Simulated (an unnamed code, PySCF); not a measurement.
Dimer: HCl (SMILES Cl) (first 2 atoms) with H2S (SMILES S); geometry from B3LYP-D3(BJ)/def2-TZVP.
(charge 0, multiplicity 1):
```xyz
5

Cl    -0.23467     0.31585    -0.70187
H     -0.51165     0.48620     0.55672
S     -0.90400     0.61447     2.90848
H      0.39000     0.37992     3.18275
H     -1.21855    -0.69004     2.97155
```

Quantity: the interaction energy.

Monomers are frozen at their geometry in the pair; levels with a basis set take the counterpoise correction.

Frozen-core correlation. CBS: X⁻³ extrapolation of the correlation energy, Hartree–Fock from the larger set.

The values were computed with the unnamed code (Gaussian orbitals); PySCF for the dispersion terms. Each number belongs to the level named beside it.

Costs are ratios of core time to PBE/def2-TZVPPD (roughly 3 s), for whole runs (searches for the state included, and forces where a run took them) on one shared machine, so rough; each difference counts from -149.7 meV (MP2/CBS(aug-cc-pV(T+d)Z, aug-cc-pV(Q+d)Z) + ΔCCSD(T)/aug-cc-pV(T+d)Z, a level with limits of its own).

```json
[
 {"level": "PBE/def2-TZVPPD", "basis functions": "153", "cost": "×1", "difference (meV)": "-31.9"},
 {"level": "PBE-D3(BJ)/def2-TZVPPD", "basis functions": "153", "cost": "×1", "difference (meV)": "-67.4"},
 {"level": "revPBE-D3(BJ)/def2-TZVPPD", "basis functions": "153", "cost": "×1", "difference (meV)": "-43.6"},
 {"level": "PBE0/def2-TZVPPD", "basis functions": "153", "cost": "×1", "difference (meV)": "-14.0"},
 {"level": "PBE0-D3(BJ)/def2-TZVPPD", "basis functions": "153", "cost": "×1", "difference (meV)": "-48.0"},
 {"level": "B3LYP-D3(BJ)/def2-TZVPPD", "basis functions": "153", "cost": "×1", "difference (meV)": "-35.8"},
 {"level": "r2SCAN/def2-TZVPPD", "basis functions": "153", "cost": "×2", "difference (meV)": "-24.9"},
 {"level": "r2SCAN-D3(BJ)/def2-TZVPPD", "basis functions": "153", "cost": "×2", "difference (meV)": "-37.2"},
 {"level": "CAM-B3LYP-D3(BJ)/def2-TZVPPD", "basis functions": "153", "cost": "×2", "difference (meV)": "-19.9"},
 {"level": "MP2/aug-cc-pV(Q+d)Z", "basis functions": "316", "cost": "×2", "difference (meV)": "-17.8"},
 {"level": "CCSD(T)/aug-cc-pV(D+d)Z", "basis functions": "91", "cost": "×3", "difference (meV)": "41.2"},
 {"level": "CCSD(T)/aug-cc-pV(T+d)Z", "basis functions": "179", "cost": "×20", "difference (meV)": "14.9"}
]
```

The cheapest listed level whose difference stays within 10.8 meV: none of those listed.

What the step from CCSD(T)/aug-cc-pV(D+d)Z to CCSD(T)/aug-cc-pV(T+d)Z costs and buys: 91 to 179 functions, cost ×6 (rough); the difference goes from 41.2 to 14.9 meV.

The unnamed code is an electronic-structure program.
